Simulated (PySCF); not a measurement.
Gas-phase reaction: CF2 + C3H8 ⇌ F2 + C4H8 (1-butene)

Method: PySCF energies plus ideal-gas RRHO corrections (1 bar). 'Table' is the NASA 1993 thermochemical table (part measured, part estimated). After a fit of one offset per element over all species, the range-separated, M06-2X, PBE0/def2-QZVP and CCSD(T)/def2-TZVPP enthalpies, where run, lie to one side of the table for CF2 (-21 kJ/mol): a fault of the table's entry, another state or a shared error of the levels is possible; this was not checked at source. S°(298 K) at PBE0/def2-TZVP differs from the NASA 1993 table for C4H8 (1-butene) (-15 J/mol/K); whether the harmonic model or the table's entry is off was not settled. † marks an energy on the PBE0/def2-TZVP geometry and frequencies; other levels use their own. MP2 freezes the core. 6-31G* has spherical d functions here. All species are closed-shell singlets. B3LYP is the form with VWN-RPA correlation. For this reaction the table lies outside the span of B3LYP, M06-2X, MP2, PBE0, r2SCAN, ωB97M-V, ωB97X-V in their largest bases here; which side is off was not settled. MP2 isn't extrapolated to the basis-set limit; its ΔH°(298 K) is 316.4 kJ in def2-SVP and 312.4 kJ in def2-TZVPP. The harmonic model lacks anharmonicity and excited electronic states, which grow with temperature; levels with a mode under 35 cm⁻¹ are left out. Internal rotation in C3H8, C4H8 (1-butene) is treated as a harmonic vibration of one conformer, which makes the entropy rough. The table's entry may be an old estimate for CF2 (not checked at source).

ΔH° and ΔS° at 298 K: table 286 kJ, 0 J/K; B3LYP/def2-TZVP† 303 kJ, -14 J/K; HF/6-31G* 378 kJ, -14 J/K; MP2/def2-SVP† 316 kJ, -14 J/K; MP2/def2-TZVPP† 312 kJ, -14 J/K.

With the heat capacities included, give log10 K at 1000, 1600, 1800, 2000, 2500 K for each.


| T (K) | table | B3LYP/def2-TZVP† | HF/6-31G* | MP2/def2-SVP† | MP2/def2-TZVPP† |
|---|---|---|---|---|---|
| 1000 | -14.9 | -16.5 | -20.4 | -17.2 | -16.9 |
| 1600 | -9.2 | -10.4 | -12.9 | -10.9 | -10.7 |
| 1800 | -8.1 | -9.3 | -11.5 | -9.7 | -9.6 |
| 2000 | -7.3 | -8.4 | -10.4 | -8.8 | -8.7 |
| 2500 | -5.7 | -6.8 | -8.4 | -7.1 | -7.0 |
Ten kJ in ΔG° is worth 0.52 decades in K at 1000 K and 0.21 at 2500 K. Holding ΔH° and ΔS° at their 298 K values would give -6.0 (table), -7.1 (B3LYP/def2-TZVP†), -8.6 (HF/6-31G*) at 2500 K.
